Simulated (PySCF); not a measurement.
Molecule: 2,2-Chlorofluoropropane, C3H6ClF.

Numbering as in the mapped SMILES `[CH3:1][C:2]([CH3:3])([F:4])[Cl:5]`. Hydrogens are named by the atom that carries them.

Spin–spin couplings on one PBE0-D3(BJ)/def2-SVP geometry, PySCF, gas phase, non-relativistic, equivalent pairs averaged (spin–dipole term only in couplings to heteroatoms); isotopes ¹³C, ¹⁹F, ¹H; functional B3LYP.

How do the couplings (Hz) change with the basis set? Times are CPU seconds on shared hosts with different chips, so compare them loosely. Far from the basis limit: 6-31G*, pcJ-0, def2-TZVP, cc-pVTZ.

Answers


| basis set | functions | ¹J(C2,F4) | ¹J(C1,H(C1)) | ¹J(C1,C2) | ²J(C1,F4) | ²J(H(C1),H(C1)) | ²J(C1,C3) | ²J(C2,H(C1)) | core-s |
| --- | --- | --- | --- | --- | --- | --- | --- | --- | --- |
| 6-31G* | 86 | -257.6 | 145.9 | 57.6 | 22.8 | -15.4 | 3.0 | -2.3 | 6.3 |
| pcJ-0 | 87 | -424.8 | 118.3 | 29.7 | 9.3 | -13.7 | 1.8 | -3.0 | 6.1 |
| def2-TZVP | 197 | -342.7 | 128.6 | 45.2 | 25.2 | -11.9 | 4.9 | -3.3 | 22 |
| pcJ-1 | 199 | -309.4 | 136.6 | 46.2 | 25.1 | -14.0 | 4.4 | -3.6 | 19 |
| cc-pVTZ | 238 | -296.5 | 121.2 | 41.0 | 23.3 | -11.3 | 3.9 | -2.7 | 28 |

The Fermi-contact term samples the wavefunction at the nucleus, which is why sets with added tight s functions (names with J) are made for couplings.

Hardware for the timed runs behind this: one thread of Arm Neoverse V1 (where recorded). Some machines were shared with other jobs.
